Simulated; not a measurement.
# One elementary step

Start structure (BH$_{2}$OF, singlet), relaxed at PBE0-D4/def2-TZVP:

```xyz
5
angstrom
B -0.0350 0.3855 -0.0012
H 0.4593 0.6798 -1.0520
O -0.1381 -0.8812 0.4428
H 0.2242 -1.5263 -0.1677
F -0.5104 1.3421 0.7781
```

The step: BH₂OF ([OH][BH][F]) → BOF + H₂; bonds formed: H2–H4; bonds broken: B1–H2, O3–H4. Program: an electronic-structure code. Basis: def2-TZVPP and def2-QZVPP. Cores are frozen in the correlated methods. Extrapolation: Hartree–Fock as exp(−7.88 √X), correlation as X^−2.97. Energies below are by CCSD(T) at an estimated basis limit (MP2 extrapolated from triple and quadruple zeta, plus CCSD(T) − MP2 in triple zeta).

Task: What are the electronic barrier and the energy of the step, from the start structure to the end structure? (To be estimated.)

Result: By the calculation: Barrier 65.67 kcal/mol; step energy 31.57 kcal/mol (uphill); reverse barrier, their difference, 34.10 kcal/mol. Barrier and step energy count from the start structure, the reverse barrier from the end structure.

The saddle point: One imaginary mode of 1484i cm⁻¹.
| pair | start (Å) | saddle (Å) | end (Å) |
| --- | --- | --- | --- |
| H2–H4 | 2.39 | 0.98 | 0.75 |
| B1–H2 | 1.20 | 1.43 | 3.00 |
| O3–H4 | 0.96 | 1.41 | 2.99 |

Zero-point energy (harmonic, PBE0-D4): ZPE is 19.05 kcal/mol at the start and 14.81 kcal/mol at the saddle, so the barrier goes from 65.67 to 61.42 kcal/mol.

First-order rate constant out of the start structure at 498 K by transition-state theory, with harmonic vibrational free energies alone and no tunnelling: ΔA‡ = 61.47 kcal/mol, so k = (kB T/h) exp(−ΔA‡/kB T) ≈ 10^-14 s⁻¹ (an order of magnitude at best: rotation, the number of equivalent paths and anharmonicity are left out).

No T1 diagnostic of these runs exceeds 0.018.

Labels in which every atom is bracketed show which atoms are joined, not bond orders.

For scale, one of the runs: CCSD(T)/def2-TZVPP, 121 basis functions, launched by `dft run in.yaml --threads 2 --pin off --events-out ev --progress --plain --max-ram 4352MiB`. The run took about 7 s on 2 CPU threads of an Arm Neoverse V1 (shared host).
